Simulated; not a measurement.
## Molecular dynamics of BH4OSi

The input (input.yaml):

```yaml
crystal:
  periodic: [false, false, false]
  atoms:
    - { symbol: B, position_ang: [-1.261973, -1.454458, 0.353962] }
    - { symbol: O, position_ang: [-0.243431, -0.657706, 0.646972] }
    - { symbol: Si, position_ang: [0.664992, 0.597104, 0.035674] }
    - { symbol: H, position_ang: [-1.879681, -1.415761, -0.684963] }
    - { symbol: H, position_ang: [0.23569, 0.896625, -1.347185] }
    - { symbol: H, position_ang: [0.46434, 1.776184, 0.897521] }
    - { symbol: H, position_ang: [2.081363, 0.189912, 0.052519] }
magnetization:
  spin_polarized: true
  initial_magnetization: 1
basis:
  gaussian: { orbitals: def2-SVP }
hamiltonian:
  xc: hf
md:
  timestep: 0.5
  n_steps: 150
  ensemble: nvt_nose_hoover
  temperature: 300.0
  initial_velocities: maxwell_boltzmann
  seed: 169718
```

Launched with:

```bash
$ dft run input.yaml --threads 1 --pin off --max-ram 2048MiB --backend cpu --events-out ev --progress --plain --runs-dir out
```

It starts from a relaxed structure.

Output, in part (one step line in 2, the closing report, with atoms numbered from 0):

```
md step     0: t =     0.00 fs  T =   300.0 K  F+E_penalty+E_count = -10630.12788257 eV  E_kin = 0.193890 eV  conserved = -10629.93399257 eV  (42 SCF iters)
md step     2: t =     1.00 fs  T =   284.1 K  F+E_penalty+E_count = -10630.11749078 eV  E_kin = 0.183639 eV  conserved = -10629.93385160 eV  (48 SCF iters)
md step     4: t =     2.00 fs  T =   247.4 K  F+E_penalty+E_count = -10630.09352391 eV  E_kin = 0.159903 eV  conserved = -10629.93362322 eV  (34 SCF iters)
md step     6: t =     3.00 fs  T =   210.7 K  F+E_penalty+E_count = -10630.06964602 eV  E_kin = 0.136196 eV  conserved = -10629.93345962 eV  (36 SCF iters)
md step     8: t =     4.00 fs  T =   189.6 K  F+E_penalty+E_count = -10630.05598089 eV  E_kin = 0.122570 eV  conserved = -10629.93343423 eV  (35 SCF iters)
md step    10: t =     5.00 fs  T =   186.7 K  F+E_penalty+E_count = -10630.05417492 eV  E_kin = 0.120671 eV  conserved = -10629.93354812 eV  (35 SCF iters)
md step    12: t =     6.00 fs  T =   191.4 K  F+E_penalty+E_count = -10630.05736904 eV  E_kin = 0.123718 eV  conserved = -10629.93372643 eV  (35 SCF iters)
md step    14: t =     7.00 fs  T =   188.0 K  F+E_penalty+E_count = -10630.05521240 eV  E_kin = 0.121512 eV  conserved = -10629.93381602 eV  (34 SCF iters)
md step    16: t =     8.00 fs  T =   169.8 K  F+E_penalty+E_count = -10630.04323132 eV  E_kin = 0.109713 eV  conserved = -10629.93368132 eV  (34 SCF iters)
md step    18: t =     9.00 fs  T =   149.9 K  F+E_penalty+E_count = -10630.03005009 eV  E_kin = 0.096848 eV  conserved = -10629.93341481 eV  (34 SCF iters)
md step    20: t =    10.00 fs  T =   151.7 K  F+E_penalty+E_count = -10630.03108378 eV  E_kin = 0.098014 eV  conserved = -10629.93333983 eV  (34 SCF iters)
md step    22: t =    11.00 fs  T =   181.3 K  F+E_penalty+E_count = -10630.05040662 eV  E_kin = 0.117168 eV  conserved = -10629.93358194 eV  (35 SCF iters)
md step    24: t =    12.00 fs  T =   217.5 K  F+E_penalty+E_count = -10630.07401132 eV  E_kin = 0.140588 eV  conserved = -10629.93386622 eV  (46 SCF iters)
md step    26: t =    13.00 fs  T =   234.4 K  F+E_penalty+E_count = -10630.08482856 eV  E_kin = 0.151469 eV  conserved = -10629.93392350 eV  (46 SCF iters)
md step    28: t =    14.00 fs  T =   225.0 K  F+E_penalty+E_count = -10630.07847927 eV  E_kin = 0.145402 eV  conserved = -10629.93377115 eV  (36 SCF iters)
md step    30: t =    15.00 fs  T =   202.1 K  F+E_penalty+E_count = -10630.06337464 eV  E_kin = 0.130623 eV  conserved = -10629.93357286 eV  (36 SCF iters)
md step    32: t =    16.00 fs  T =   183.9 K  F+E_penalty+E_count = -10630.05135878 eV  E_kin = 0.118842 eV  conserved = -10629.93346109 eV  (36 SCF iters)
md step    34: t =    17.00 fs  T =   180.8 K  F+E_penalty+E_count = -10630.04928562 eV  E_kin = 0.116861 eV  conserved = -10629.93349339 eV  (37 SCF iters)
md step    36: t =    18.00 fs  T =   189.9 K  F+E_penalty+E_count = -10630.05516074 eV  E_kin = 0.122711 eV  conserved = -10629.93365590 eV  (35 SCF iters)
md step    38: t =    19.00 fs  T =   196.1 K  F+E_penalty+E_count = -10630.05920850 eV  E_kin = 0.126721 eV  conserved = -10629.93384743 eV  (34 SCF iters)
md step    40: t =    20.00 fs  T =   182.8 K  F+E_penalty+E_count = -10630.05053181 eV  E_kin = 0.118163 eV  conserved = -10629.93388805 eV  (36 SCF iters)
md step    42: t =    21.00 fs  T =   148.2 K  F+E_penalty+E_count = -10630.02780141 eV  E_kin = 0.095800 eV  conserved = -10629.93366852 eV  (35 SCF iters)
md step    44: t =    22.00 fs  T =   112.9 K  F+E_penalty+E_count = -10630.00457182 eV  E_kin = 0.072987 eV  conserved = -10629.93337614 eV  (34 SCF iters)
md step    46: t =    23.00 fs  T =   102.6 K  F+E_penalty+E_count = -10629.99774802 eV  E_kin = 0.066291 eV  conserved = -10629.93335894 eV  (35 SCF iters)
md step    48: t =    24.00 fs  T =   118.8 K  F+E_penalty+E_count = -10630.00839966 eV  E_kin = 0.076803 eV  conserved = -10629.93362193 eV  (36 SCF iters)
md step    50: t =    25.00 fs  T =   138.9 K  F+E_penalty+E_count = -10630.02141694 eV  E_kin = 0.089772 eV  conserved = -10629.93382676 eV  (36 SCF iters)
md step    52: t =    26.00 fs  T =   143.4 K  F+E_penalty+E_count = -10630.02409355 eV  E_kin = 0.092668 eV  conserved = -10629.93378972 eV  (36 SCF iters)
md step    54: t =    27.00 fs  T =   133.8 K  F+E_penalty+E_count = -10630.01750845 eV  E_kin = 0.086448 eV  conserved = -10629.93361197 eV  (35 SCF iters)
md step    56: t =    28.00 fs  T =   125.3 K  F+E_penalty+E_count = -10630.01171861 eV  E_kin = 0.080993 eV  conserved = -10629.93346116 eV  (35 SCF iters)
md step    58: t =    29.00 fs  T =   132.0 K  F+E_penalty+E_count = -10630.01579349 eV  E_kin = 0.085288 eV  conserved = -10629.93343303 eV  (35 SCF iters)
md step    60: t =    30.00 fs  T =   156.4 K  F+E_penalty+E_count = -10630.03146565 eV  E_kin = 0.101074 eV  conserved = -10629.93354626 eV  (36 SCF iters)
md step    62: t =    31.00 fs  T =   187.9 K  F+E_penalty+E_count = -10630.05175889 eV  E_kin = 0.121445 eV  conserved = -10629.93375245 eV  (36 SCF iters)
md step    64: t =    32.00 fs  T =   207.6 K  F+E_penalty+E_count = -10630.06428639 eV  E_kin = 0.134141 eV  conserved = -10629.93392263 eV  (36 SCF iters)
md step    66: t =    33.00 fs  T =   200.7 K  F+E_penalty+E_count = -10630.05945482 eV  E_kin = 0.129704 eV  conserved = -10629.93388754 eV  (35 SCF iters)
md step    68: t =    34.00 fs  T =   171.7 K  F+E_penalty+E_count = -10630.04015017 eV  E_kin = 0.110999 eV  conserved = -10629.93362395 eV  (36 SCF iters)
md step    70: t =    35.00 fs  T =   144.4 K  F+E_penalty+E_count = -10630.02199442 eV  E_kin = 0.093357 eV  conserved = -10629.93340239 eV  (35 SCF iters)
md step    72: t =    36.00 fs  T =   138.1 K  F+E_penalty+E_count = -10630.01767619 eV  E_kin = 0.089223 eV  conserved = -10629.93348828 eV  (35 SCF iters)
md step    74: t =    37.00 fs  T =   145.6 K  F+E_penalty+E_count = -10630.02254530 eV  E_kin = 0.094129 eV  conserved = -10629.93373526 eV  (34 SCF iters)
md step    76: t =    38.00 fs  T =   145.8 K  F+E_penalty+E_count = -10630.02241084 eV  E_kin = 0.094212 eV  conserved = -10629.93382293 eV  (48 SCF iters)
md step    78: t =    39.00 fs  T =   129.5 K  F+E_penalty+E_count = -10630.01146196 eV  E_kin = 0.083697 eV  conserved = -10629.93368708 eV  (35 SCF iters)
md step    80: t =    40.00 fs  T =   107.9 K  F+E_penalty+E_count = -10629.99700747 eV  E_kin = 0.069711 eV  conserved = -10629.93348340 eV  (35 SCF iters)
md step    82: t =    41.00 fs  T =    99.2 K  F+E_penalty+E_count = -10629.99107449 eV  E_kin = 0.064137 eV  conserved = -10629.93336302 eV  (35 SCF iters)
md step    84: t =    42.00 fs  T =   115.1 K  F+E_penalty+E_count = -10630.00107897 eV  E_kin = 0.074371 eV  conserved = -10629.93338843 eV  (34 SCF iters)
md step    86: t =    43.00 fs  T =   153.1 K  F+E_penalty+E_count = -10630.02547151 eV  E_kin = 0.098935 eV  conserved = -10629.93355122 eV  (34 SCF iters)
md step    88: t =    44.00 fs  T =   197.8 K  F+E_penalty+E_count = -10630.05415723 eV  E_kin = 0.127845 eV  conserved = -10629.93378105 eV  (37 SCF iters)
md step    90: t =    45.00 fs  T =   227.9 K  F+E_penalty+E_count = -10630.07321716 eV  E_kin = 0.147318 eV  conserved = -10629.93393372 eV  (36 SCF iters)
md step    92: t =    46.00 fs  T =   230.1 K  F+E_penalty+E_count = -10630.07394187 eV  E_kin = 0.148743 eV  conserved = -10629.93385213 eV  (35 SCF iters)
md step    94: t =    47.00 fs  T =   212.4 K  F+E_penalty+E_count = -10630.06157380 eV  E_kin = 0.137259 eV  conserved = -10629.93357175 eV  (33 SCF iters)
md step    96: t =    48.00 fs  T =   199.1 K  F+E_penalty+E_count = -10630.05225202 eV  E_kin = 0.128669 eV  conserved = -10629.93340721 eV  (36 SCF iters)
md step    98: t =    49.00 fs  T =   204.4 K  F+E_penalty+E_count = -10630.05524830 eV  E_kin = 0.132074 eV  conserved = -10629.93356579 eV  (35 SCF iters)
md step   100: t =    50.00 fs  T =   215.1 K  F+E_penalty+E_count = -10630.06183587 eV  E_kin = 0.139012 eV  conserved = -10629.93382037 eV  (36 SCF iters)
md step   102: t =    51.00 fs  T =   209.2 K  F+E_penalty+E_count = -10630.05744650 eV  E_kin = 0.135204 eV  conserved = -10629.93386415 eV  (35 SCF iters)
md step   104: t =    52.00 fs  T =   181.9 K  F+E_penalty+E_count = -10630.03904107 eV  E_kin = 0.117562 eV  conserved = -10629.93368613 eV  (35 SCF iters)
md step   106: t =    53.00 fs  T =   148.6 K  F+E_penalty+E_count = -10630.01680871 eV  E_kin = 0.096055 eV  conserved = -10629.93346310 eV  (34 SCF iters)
md step   108: t =    54.00 fs  T =   130.0 K  F+E_penalty+E_count = -10630.00424600 eV  E_kin = 0.084042 eV  conserved = -10629.93334364 eV  (34 SCF iters)
md step   110: t =    55.00 fs  T =   137.7 K  F+E_penalty+E_count = -10630.00882620 eV  E_kin = 0.089007 eV  conserved = -10629.93338322 eV  (34 SCF iters)
md step   112: t =    56.00 fs  T =   168.1 K  F+E_penalty+E_count = -10630.02812447 eV  E_kin = 0.108629 eV  conserved = -10629.93356016 eV  (34 SCF iters)
md step   114: t =    57.00 fs  T =   204.3 K  F+E_penalty+E_count = -10630.05115717 eV  E_kin = 0.132069 eV  conserved = -10629.93377956 eV  (35 SCF iters)
md step   116: t =    58.00 fs  T =   226.2 K  F+E_penalty+E_count = -10630.06461626 eV  E_kin = 0.146173 eV  conserved = -10629.93387594 eV  (36 SCF iters)
md step   118: t =    59.00 fs  T =   225.1 K  F+E_penalty+E_count = -10630.06296582 eV  E_kin = 0.145466 eV  conserved = -10629.93371968 eV  (34 SCF iters)
md step   120: t =    60.00 fs  T =   214.9 K  F+E_penalty+E_count = -10630.05534443 eV  E_kin = 0.138902 eV  conserved = -10629.93343488 eV  (34 SCF iters)
md step   122: t =    61.00 fs  T =   219.9 K  F+E_penalty+E_count = -10630.05770669 eV  E_kin = 0.142102 eV  conserved = -10629.93336827 eV  (34 SCF iters)
md step   124: t =    62.00 fs  T =   245.5 K  F+E_penalty+E_count = -10630.07369256 eV  E_kin = 0.158675 eV  conserved = -10629.93361929 eV  (35 SCF iters)
md step   126: t =    63.00 fs  T =   270.7 K  F+E_penalty+E_count = -10630.08925717 eV  E_kin = 0.174927 eV  conserved = -10629.93388015 eV  (34 SCF iters)
md step   128: t =    64.00 fs  T =   272.1 K  F+E_penalty+E_count = -10630.08920674 eV  E_kin = 0.175868 eV  conserved = -10629.93389634 eV  (35 SCF iters)
md step   130: t =    65.00 fs  T =   247.3 K  F+E_penalty+E_count = -10630.07202689 eV  E_kin = 0.159838 eV  conserved = -10629.93371692 eV  (36 SCF iters)
md step   132: t =    66.00 fs  T =   212.0 K  F+E_penalty+E_count = -10630.04813483 eV  E_kin = 0.137012 eV  conserved = -10629.93351468 eV  (36 SCF iters)
md step   134: t =    67.00 fs  T =   185.1 K  F+E_penalty+E_count = -10630.02991167 eV  E_kin = 0.119647 eV  conserved = -10629.93340961 eV  (34 SCF iters)
md step   136: t =    68.00 fs  T =   177.0 K  F+E_penalty+E_count = -10630.02396350 eV  E_kin = 0.114364 eV  conserved = -10629.93344161 eV  (34 SCF iters)
md step   138: t =    69.00 fs  T =   184.5 K  F+E_penalty+E_count = -10630.02829030 eV  E_kin = 0.119256 eV  conserved = -10629.93358778 eV  (35 SCF iters)
md step   140: t =    70.00 fs  T =   194.0 K  F+E_penalty+E_count = -10630.03382420 eV  E_kin = 0.125383 eV  conserved = -10629.93375651 eV  (35 SCF iters)
md step   142: t =    71.00 fs  T =   190.0 K  F+E_penalty+E_count = -10630.03047916 eV  E_kin = 0.122793 eV  conserved = -10629.93379020 eV  (35 SCF iters)
md step   144: t =    72.00 fs  T =   170.1 K  F+E_penalty+E_count = -10630.01666007 eV  E_kin = 0.109930 eV  conserved = -10629.93358331 eV  (35 SCF iters)
md step   146: t =    73.00 fs  T =   153.0 K  F+E_penalty+E_count = -10630.00461685 eV  E_kin = 0.098852 eV  conserved = -10629.93329541 eV  (34 SCF iters)
md step   148: t =    74.00 fs  T =   163.3 K  F+E_penalty+E_count = -10630.01058259 eV  E_kin = 0.105510 eV  conserved = -10629.93327475 eV  (33 SCF iters)
md step   150: t =    75.00 fs  T =   202.7 K  F+E_penalty+E_count = -10630.03558559 eV  E_kin = 0.131008 eV  conserved = -10629.93357647 eV  (47 SCF iters)
Total energy: -10630.03558559 eV, -390.6466024734 hartree
Atom 0 at    -1.228005    -1.551133     0.368945 Å, force     0.778539     1.287452     0.729464 eV/Å
Atom 1 at    -0.403591    -0.513750     0.615129 Å, force    -0.707490    -0.453399    -0.160613 eV/Å
Atom 2 at     0.706901     0.594008     0.040292 Å, force    -0.418143    -0.761685     0.264026 eV/Å
Atom 3 at    -1.041118    -2.321396    -0.500092 Å, force     0.009964    -0.590550    -0.623976 eV/Å
Atom 4 at     0.025389     1.414671    -0.970043 Å, force     0.029319     0.292559    -0.002443 eV/Å
Atom 5 at     1.141520     1.358892     1.232745 Å, force     0.132614     0.018647    -0.339173 eV/Å
Atom 6 at     1.786039    -0.167059    -0.628642 Å, force     0.175198     0.206974     0.132715 eV/Å
Dipole moment:     0.259064     0.211134    -0.152353 e Å
```

The run went to its last step. The conserved energy stayed within 0.11 meV per atom of its start (net change 0.06 meV per atom), so the integration is sound. The mean temperature of the second half is 37 % below the set value. A run of 0.075 ps of so small a system gives no equilibrium averages.

The same pairs are bonded in the first frame and the last. Pairs count as bonded within 1.25 times the sum of covalent radii (0.12 Å more for H–H).

Last frame:

```xyz
7
Properties=species:S:1:pos:R:3
B -1.228 -1.551 0.369
O -0.404 -0.514 0.615
Si 0.707 0.594 0.040
H -1.041 -2.321 -0.500
H 0.025 1.415 -0.970
H 1.141 1.359 1.233
H 1.786 -0.167 -0.629
```

Run time: 110 s on 1 thread of Arm Neoverse V1, on a shared host, peak memory 0.11 GiB.
